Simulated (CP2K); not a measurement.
# singlet C2H5O+: levels of theory compared

Aim: a comparison of 4 runs (DFTB2-UFF, PM3, PM6, GFN1-xTB) of singlet C2H5O+. 

Program for the calculation: CP2K 2026.2.

9 further runs of the same task are left out: 8 that didn't finish, 1 set aside as unsound or not needed.

### 1 The molecule

C2H5O+ has 8 atoms, charge +1, and is taken as a singlet. SMILES of the parent species: `CC[O]`. Geometry: relaxed at PBE0-D4/def2-TZVP. That shape belongs to the parent species and isn't relaxed for this state.

Bond lengths: C1–C2 1.515 Å, C2–O3 1.356 Å, C1–H4 1.093 Å, C1–H5 1.092 Å, C1–H6 1.092 Å, C2–H7 1.108 Å, C2–H8 1.108 Å. Some angles: C1–C2–O3 115.9°, C1–C2–H7 111.7°, C1–C2–H8 111.7°, O3–C2–H7 107.2°, O3–C2–H8 107.0°, C2–C1–H4 110.8°, C2–C1–H5 110.5°, C2–C1–H6 110.5°, H7–C2–H8 102.4°, H4–C1–H5 108.4°.

### 2 The energy at DFTB2-UFF (run 1)

File calc.inp:

```
&GLOBAL
   PROJECT calc
   RUN_TYPE ENERGY
   PRINT_LEVEL MEDIUM
&END GLOBAL
&FORCE_EVAL
   METHOD Quickstep
   &DFT
      CHARGE 1
      &QS
         METHOD DFTB
         EPS_DEFAULT 1.0E-10
         &DFTB
            SELF_CONSISTENT T
            DISPERSION T
            &PARAMETER
               PARAM_FILE_PATH DFTB/scc
               PARAM_FILE_NAME scc_parameter
               UFF_FORCE_FIELD uff_table
            &END PARAMETER
         &END DFTB
      &END QS
      # cluster boundary conditions
      &POISSON
         PERIODIC NONE
         POISSON_SOLVER ANALYTIC
      &END POISSON
      # SCF settings
      &SCF
         SCF_GUESS ATOMIC
         EPS_SCF 1.0E-07
         MAX_SCF 40
         &OT
            MINIMIZER CG
            PRECONDITIONER FULL_SINGLE_INVERSE
         &END OT
         &OUTER_SCF
            EPS_SCF 1.0E-07
            MAX_SCF 10
         &END OUTER_SCF
      &END SCF
      &PRINT
         &MOMENTS
            PERIODIC F
            REFERENCE COM
            MAX_MOMENT 1
         &END MOMENTS
         &MO_CUBES
            NLUMO 3
            NHOMO -1
            WRITE_CUBE F
         &END MO_CUBES
         &HIRSHFELD OFF
         &END HIRSHFELD
      &END PRINT
   &END DFT
   # structure
   &SUBSYS
      &CELL
         ABC 11.1 10.8 10.3
         PERIODIC NONE
      &END CELL
      &COORD
         C     -0.448800     0.594100    -0.264500
         C      0.392800    -0.560600     0.239800
         O      1.676500    -0.263400     0.560000
         H     -1.464700     0.263300    -0.495200
         H     -0.010900     1.018500    -1.170000
         H     -0.505800     1.382200     0.488700
         H      0.422200    -1.394700    -0.489000
         H     -0.061300    -1.039300     1.130100
      &END COORD
      &TOPOLOGY
         &CENTER_COORDINATES
         &END CENTER_COORDINATES
      &END TOPOLOGY
   &END SUBSYS
&END FORCE_EVAL
```

Launch:

```sh
$ OMP_NUM_THREADS=1 cp2k.psmp -i calc.inp -o calc.out
```

What it wrote:

```text
CP2K| version string:                                       CP2K version 2026.2
[...]
 GLOBAL| Method name                                                        CP2K
[...]
 GLOBAL| Run type                                                         ENERGY
[...]
                             - Atoms:                                          8
[...]
                             - Spherical basis functions:                     17
[...]
 Number of electrons:                                                         18
[...]
     1 OT CG       0.80E-01    0.0     0.33058073        -5.8614497460 -5.86E+00
[...]
    27 OT CG       0.57E-01    0.0     0.00000008        -8.1370882827 -7.64E-14
  *** SCF run converged in    27 steps ***
[...]
 TB_DIPOLE| Moment [Debye]         -2.51838790      -1.72006122      -0.37200631
 TB_DIPOLE| Derivative [a.u.]       0.00000000       0.00000000       0.00000000
 *** WARNING in qs_scf_post_tb.F:608 :: Printing of MO cube files not ***
 *** implemented for TB methods.                                      ***
 ENERGY| Total FORCE_EVAL ( QS ) energy [hartree]             -8.137088282732719
[...]
```

It took 0.93 s on 1 thread of Arm Neoverse V1, shared host.

### 3 A single-point energy at PM3 (run 2)

File gas.inp:

```
&GLOBAL
 PROJECT gas
 RUN_TYPE ENERGY
 PRINT_LEVEL MEDIUM
&END GLOBAL

&FORCE_EVAL
 METHOD Quickstep
 &DFT
  CHARGE 1
  &QS
   METHOD PM3
   EPS_DEFAULT 1.0E-10
   &SE
    &COULOMB
     CUTOFF [angstrom] 50
     RC_RANGE [angstrom] 0
    &END COULOMB
    &EXCHANGE
     CUTOFF [angstrom] 50
     RC_RANGE [angstrom] 0
    &END EXCHANGE
   &END SE
  &END QS
  ! no periodic images
  &POISSON
   PERIODIC NONE
   POISSON_SOLVER ANALYTIC
  &END POISSON
  ! self-consistent field
  &SCF
   SCF_GUESS ATOMIC
   EPS_SCF 1.0E-06
   MAX_SCF 50
   &OT
    MINIMIZER DIIS
    PRECONDITIONER FULL_ALL
   &END OT
   &OUTER_SCF
    EPS_SCF 1.0E-06
    MAX_SCF 5
   &END OUTER_SCF
  &END SCF
  ! extra output
  &PRINT
   &MOMENTS
    PERIODIC F
    REFERENCE COM
    MAX_MOMENT 1
   &END MOMENTS
   &MO_CUBES
    NLUMO 5
    NHOMO -1
    WRITE_CUBE F
   &END MO_CUBES
   &HIRSHFELD OFF
   &END HIRSHFELD
  &END PRINT
 &END DFT
 ! structure
 &SUBSYS
  &CELL
   ABC 13.1 12.8 12.3
   PERIODIC NONE
  &END CELL
  &COORD
   UNIT bohr
   C     -0.8481091     1.1226863    -0.4998326
   C      0.7422844    -1.0593805     0.4531563
   O      3.1681258    -0.4977539     1.0582466
   H     -2.7678819     0.4975649    -0.9357924
   H     -0.0205980     1.9246861    -2.2109796
   H     -0.9558235     2.6119794     0.9235092
   H      0.7978424    -2.6356010    -0.9240761
   H     -0.1158402    -1.9639924     2.1355795
  &END COORD
  &TOPOLOGY
   &CENTER_COORDINATES
   &END CENTER_COORDINATES
  &END TOPOLOGY
 &END SUBSYS
&END FORCE_EVAL
```

Launch:

```sh
$ OMP_NUM_THREADS=1 cp2k.psmp gas.inp > gas.out
```

What it wrote:

```text
CP2K| version string:                                       CP2K version 2026.2
[...]
 GLOBAL| Method name                                                        CP2K
[...]
 GLOBAL| Run type                                                         ENERGY
[...]
                             - Atoms:                                          8
[...]
                             - Spherical basis functions:                     17
[...]
 Number of electrons:                                                         18
[...]
     1 OT DIIS     0.15E+00    0.0     0.46491591       -17.8228919046 -1.78E+01
[...]
    11 OT DIIS     0.15E+00    0.0     0.00000040       -21.8747369213 -2.19E-10
  *** SCF run converged in    11 steps ***
  Core-core repulsion energy [eV]:                            998.58474504128560
  Core Hamiltonian energy [eV]:                              -902.14244010265861
  Two-electron integral energy [eV]:                        -1383.36833613287149
  Electronic energy [eV]:                                   -1593.82660816909447
  Total energy [eV]:                                         -595.24186312780876
  Atomic reference energy [eV]:                               605.86913225280421
  Heat of formation [kcal/mol]:                               245.07066739632404
[...]
 SE_DIPOLE| Moment [Debye]          1.09959427       2.54043646      -0.23092178
 SE_DIPOLE| Derivative [a.u.]       0.00000000       0.00000000       0.00000000
 *** WARNING in qs_scf_post_se.F:140 :: Printing of MO cube files not ***
 *** implemented for Semi-Empirical method.                           ***
 ENERGY| Total FORCE_EVAL ( QS ) energy [hartree]            -21.874736921341526
[...]
```

It took 0.72 s on 1 thread of Arm Neoverse V1, shared host.

### 4 The energy at PM6 (run 3)

File calc.inp:

```
&GLOBAL
   PROJECT calc
   RUN_TYPE ENERGY
   PRINT_LEVEL MEDIUM
&END GLOBAL

&FORCE_EVAL
   METHOD QS
   &DFT
      CHARGE 1
      &QS
         METHOD PM6
         EPS_DEFAULT 1.0E-10
         &SE
            &COULOMB
               CUTOFF [angstrom] 50
               RC_RANGE [angstrom] 0
            &END COULOMB
            &EXCHANGE
               CUTOFF [angstrom] 50
               RC_RANGE [angstrom] 0
            &END EXCHANGE
         &END SE
      &END QS
      &POISSON
         PERIODIC NONE
         POISSON_SOLVER ANALYTIC
      &END POISSON
      &SCF
         SCF_GUESS ATOMIC
         EPS_SCF 1.0E-06
         MAX_SCF 50
         &OT
            MINIMIZER CG
            PRECONDITIONER FULL_ALL
         &END OT
         &OUTER_SCF
            EPS_SCF 1.0E-06
            MAX_SCF 5
         &END OUTER_SCF
      &END SCF
      &PRINT
         &MOMENTS
            PERIODIC F
            REFERENCE COM
            MAX_MOMENT 1
         &END MOMENTS
         &MO_CUBES
            NLUMO 1
            NHOMO -1
            WRITE_CUBE F
         &END MO_CUBES
         &HIRSHFELD OFF
         &END HIRSHFELD
      &END PRINT
   &END DFT
   &SUBSYS
      &CELL
         ABC 19.1 18.8 18.3
         PERIODIC NONE
      &END CELL
      &COORD
         UNIT bohr
         C     -0.8481091     1.1226863    -0.4998326
         C      0.7422844    -1.0593805     0.4531563
         O      3.1681258    -0.4977539     1.0582466
         H     -2.7678819     0.4975649    -0.9357924
         H     -0.0205980     1.9246861    -2.2109796
         H     -0.9558235     2.6119794     0.9235092
         H      0.7978424    -2.6356010    -0.9240761
         H     -0.1158402    -1.9639924     2.1355795
      &END COORD
      &TOPOLOGY
         &CENTER_COORDINATES
         &END CENTER_COORDINATES
      &END TOPOLOGY
   &END SUBSYS
&END FORCE_EVAL
```

Launch:

```sh
$ OMP_NUM_THREADS=1 cp2k.psmp calc.inp > calc.out
```

What it wrote:

```text
CP2K| version string:                                       CP2K version 2026.2
[...]
 GLOBAL| Method name                                                        CP2K
[...]
 GLOBAL| Run type                                                         ENERGY
[...]
                             - Atoms:                                          8
[...]
                             - Spherical basis functions:                     17
[...]
 Number of electrons:                                                         18
[...]
     1 OT CG       0.15E+00    0.0     0.40026783       -17.6180780547 -1.76E+01
[...]
     7 OT CG       0.43E+00    0.0     0.00000064       -21.7259388823 -2.75E-10
  *** SCF run converged in     7 steps ***
  Core-core repulsion energy [eV]:                           1010.46979575315061
  Core Hamiltonian energy [eV]:                              -945.83991712057150
  Two-electron integral energy [eV]:                        -1311.64548240815702
  Electronic energy [eV]:                                   -1601.66265832465024
  Total energy [eV]:                                         -591.19286257149940
  Atomic reference energy [eV]:                               602.46565475280431
  Heat of formation [kcal/mol]:                               259.95678389236667
[...]
 SE_DIPOLE| Moment [Debye]          1.66602516       2.53381016      -0.06096342
 SE_DIPOLE| Derivative [a.u.]       0.00000000       0.00000000       0.00000000
 *** WARNING in qs_scf_post_se.F:140 :: Printing of MO cube files not ***
 *** implemented for Semi-Empirical method.                           ***
 ENERGY| Total FORCE_EVAL ( QS ) energy [hartree]            -21.725938882342351
[...]
```

Run time: 0.83 s. Hardware: 1 thread of Arm Neoverse V1, shared host.

### 5 A single-point energy at GFN1-xTB (run 4)

File job.inp:

```
&GLOBAL
  PROJECT job
  RUN_TYPE ENERGY
  PRINT_LEVEL MEDIUM
&END GLOBAL

&FORCE_EVAL
  METHOD QUICKSTEP
  &DFT
    CHARGE 1
    &QS
      METHOD XTB
      EPS_DEFAULT 1.0E-10
      &XTB
        GFN_TYPE 1
        CHECK_ATOMIC_CHARGES F
      &END XTB
    &END QS
    &POISSON
      PERIODIC NONE
      POISSON_SOLVER ANALYTIC
    &END POISSON
    &SCF
      SCF_GUESS ATOMIC
      EPS_SCF 1.0E-06
      MAX_SCF 40
      &OT
        MINIMIZER CG
        PRECONDITIONER FULL_SINGLE_INVERSE
      &END OT
      &OUTER_SCF
        EPS_SCF 1.0E-06
        MAX_SCF 10
      &END OUTER_SCF
    &END SCF
    # extra output
    &PRINT
      &MOMENTS
        PERIODIC F
        REFERENCE COM
        MAX_MOMENT 1
      &END MOMENTS
      &MO_CUBES
        NLUMO 3
        NHOMO -1
        WRITE_CUBE F
      &END MO_CUBES
      &HIRSHFELD OFF
      &END HIRSHFELD
    &END PRINT
  &END DFT
  &SUBSYS
    # box in angstrom
    &CELL
      ABC 19.1 18.8 18.3
      PERIODIC NONE
    &END CELL
    &COORD
      C     -0.448800     0.594100    -0.264500
      C      0.392800    -0.560600     0.239800
      O      1.676500    -0.263400     0.560000
      H     -1.464700     0.263300    -0.495200
      H     -0.010900     1.018500    -1.170000
      H     -0.505800     1.382200     0.488700
      H      0.422200    -1.394700    -0.489000
      H     -0.061300    -1.039300     1.130100
    &END COORD
    &TOPOLOGY
      &CENTER_COORDINATES
      &END CENTER_COORDINATES
    &END TOPOLOGY
  &END SUBSYS
&END FORCE_EVAL
```

Launch:

```sh
$ OMP_NUM_THREADS=1 cp2k.psmp -i job.inp > job.out 2>&1
```

What it wrote:

```text
CP2K| version string:                                       CP2K version 2026.2
[...]
 GLOBAL| Method name                                                        CP2K
[...]
 GLOBAL| Run type                                                         ENERGY
[...]
                             - Atoms:                                          8
[...]
                             - Spherical basis functions:                     22
[...]
 Number of electrons:                                                         18
[...]
     1 OT CG       0.80E-01    0.0     0.25071400       -10.5380808081 -1.05E+01
[...]
    21 OT CG       0.51E-01    0.0     0.00000050       -10.9198547982 -1.43E-11
  *** SCF run converged in    21 steps ***
[...]
 TB_DIPOLE| Moment [Debye]         -4.62969268      -1.39537220      -1.07736580
 TB_DIPOLE| Derivative [a.u.]       0.00000000       0.00000000       0.00000000
[...]
 ENERGY| Total FORCE_EVAL ( QS ) energy [hartree]            -10.919854798194608
[...]
```

Run time: 0.54 s. Hardware: 1 thread of Arm Neoverse V1, shared host.

### 6 All runs side by side

```
run      level  SCF convergence threshold  iteration cap  energy (Eh)  wall time
  1  DFTB2-UFF                      1e-07             40    -8.137088     0.93 s
  2        PM3                      1e-06             50   -21.874737     0.72 s
  3        PM6                      1e-06             50   -21.725939     0.83 s
  4   GFN1-xTB                      1e-06             40   -10.919855     0.54 s
```

### 7 Results

| quantity | value |
| --- | --- |
| run 4: total energy | -10.91985 Eh |
| run 4: HOMO energy | -20.25 eV |
| run 4: dispersion energy | -3.96 kJ/mol |

Force-field and semi-empirical energies have zeros of their own, so their totals don't compare. All runs together took 3 s, the longest 0.93 s.
